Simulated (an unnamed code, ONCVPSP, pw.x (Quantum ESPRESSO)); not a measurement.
# Ga (Z = 31): does the ONCV potential hold in the solid?

```
Element                 : gallium (Ga)
Generator               : ONCVPSP 4.0.1.1 (patched build)
Type                    : optimised norm-conserving Vanderbilt (ONCV)
Functional              : PBEsol
Relativity              : scalar-relativistic
Frozen core             : [Ar] 3d10
Valence charge          : 3
Reference configuration : 4s2 4p1
Partial waves           : 4s: rc 1.45 bohr, ncon 3, nbas 8, qcut 3.9 1/bohr, 1 projector; 4p: rc 2.40 bohr, ncon 5, nbas 8, qcut 2.9 1/bohr, 2 projectors, debl 0.9 Ha
Local potential         : polynomial inside 1.30 bohr (lpopt 5, dvloc0 2 Ha)
Core correction         : Teter function, fcfact 2.5, rcfact 1
```

Atomic tests: cutoffs needed: 7.2 Ha and 23 Ha (the cutoffs (Ha) at which the residual kinetic energy of the hardest occupied pseudo-wave falls to 1 and 0.1 mHa per electron); ghost test: no bound ghost flagged; GHOST(+) flagged for s at 31.2 eV; largest excitation error: -21 meV (all-electron minus pseudo) for 4s1 4p0, out of 4 test configurations.

Crystal test: bcc Ga in pw.x 7.5, no spin, 14³ k-points, Fermi–Dirac smearing 0.01 Ry, cutoffs 55/220 Ry. The reference is all-electron LAPW (unnamed code) with the same functional, mesh and smearing; V0 and B0 come from Birch–Murnaghan fits to the pressures at five volumes. Errors are pseudo minus all-electron; Δ is the rms difference of the E(V) curves that follow from these fits, minima aligned, over ±6 % about the mean V0. Mesh and smearing are coarse, so the numbers serve the comparison and aren't converged zero-temperature values; the lattice is a test structure that the element need not adopt.

```
V (Å³/atom)  P all-electron (GPa)  P pseudo (GPa)
     17.214                  2.71          -17.01
     17.667                  0.93          -17.03
     18.120                 -0.58          -16.99
     18.573                 -1.88          -16.90
     19.026                 -2.99          -16.76
```

All-electron: a0 = 3.298 Å (V0 = 17.94 Å³/atom), B0 = 59.1 GPa.

Pseudopotential: mean pressure error (GPa): -16.58. The pressure does not cross zero within the volumes sampled, so no fit is given. This is a poor potential for the solid. The generator flags a localised state at positive energy (s at 31 eV). The pseudo pressure rises with volume over part of the range, a mechanical instability.

Q: At the middle volume, how do free energy and pressure move when the wave cutoff is lowered (ecutrho kept at four times it)?

A:

| cutoff (Ry) | shift of F (meV/atom) | shift of P (GPa) |
| --- | --- | --- |
| 25 | +15.3 | -0.05 |
| 33 | +6.8 | +0.11 |
| 44 | +4.9 | +0.07 |

Input at the middle volume:

```
&control
  calculation='scf', prefix='x', pseudo_dir='./', outdir='./tmp', tstress=.true., disk_io='low'
/
&system
  ibrav=0, nat=1, ntyp=1, ecutwfc=55, ecutrho=220, nbnd=8,
  occupations='smearing', smearing='fd', degauss=0.01
/
&electrons
  conv_thr=1e-09, mixing_beta=0.4, electron_maxstep=70
/
ATOMIC_SPECIES
Ga 1.0 Ga.UPF
CELL_PARAMETERS angstrom
  -1.65462431 1.65462431 1.65462431
  1.65462431 -1.65462431 1.65462431
  1.65462431 1.65462431 -1.65462431
ATOMIC_POSITIONS crystal
Ga 0.0000 0.0000 0.0000
K_POINTS automatic
14 14 14 0 0 0
```

```bash
pw.x < Ga.scf.in > Ga.scf.out
```

Lines of the output:

```
Message from routine setup:
     using ibrav=0 with symmetry is DISCOURAGED, use correct ibrav instead
     lattice parameter (alat)  =       5.4158  a.u.
     unit-cell volume          =     122.2798 (a.u.)^3
     number of electrons       =         3.00
     number of Kohn-Sham states=            8
     kinetic-energy cutoff     =      55.0000  Ry
     charge density cutoff     =     220.0000  Ry
     scf convergence threshold =      1.0E-09
     Exchange-correlation= PBESOL
     number of k points=   104  Fermi-Dirac smearing, width (Ry)=  0.0100
     iteration #  1     ecut=    55.00 Ry     beta= 0.40
     total energy              =      -4.71619340 Ry
     estimated scf accuracy    <       0.00448465 Ry
     iteration #  2     ecut=    55.00 Ry     beta= 0.40
     total energy              =      -4.71571233 Ry
     estimated scf accuracy    <       0.00139851 Ry
     iteration #  3     ecut=    55.00 Ry     beta= 0.40
     total energy              =      -4.71576310 Ry
     estimated scf accuracy    <       0.00000084 Ry
     iteration #  4     ecut=    55.00 Ry     beta= 0.40
     total energy              =      -4.71576535 Ry
     estimated scf accuracy    <       0.00000002 Ry
     iteration #  5     ecut=    55.00 Ry     beta= 0.40
     total energy              =      -4.71576536 Ry
     estimated scf accuracy    <          1.9E-09 Ry
     iteration #  6     ecut=    55.00 Ry     beta= 0.40
     the Fermi energy is     5.6234 ev
!    total energy              =      -4.71576536 Ry
     estimated scf accuracy    <          2.9E-11 Ry
     smearing contrib. (-TS)   =      -0.00181731 Ry
     The total energy is F=E-TS. E is the sum of the following terms:
     one-electron contribution =       2.34997632 Ry
     hartree contribution      =       0.01314012 Ry
     xc contribution           =      -1.83956297 Ry
     ewald contribution        =      -5.23750152 Ry
     convergence has been achieved in   6 iterations
          total   stress  (Ry/bohr**3)                   (kbar)     P=     -169.89
```

The run at the middle volume (104 k-points, 6 iterations) took about 5.5 s on one core of a shared host (Neoverse-V1, 32 threads, 247 GiB, load 16).
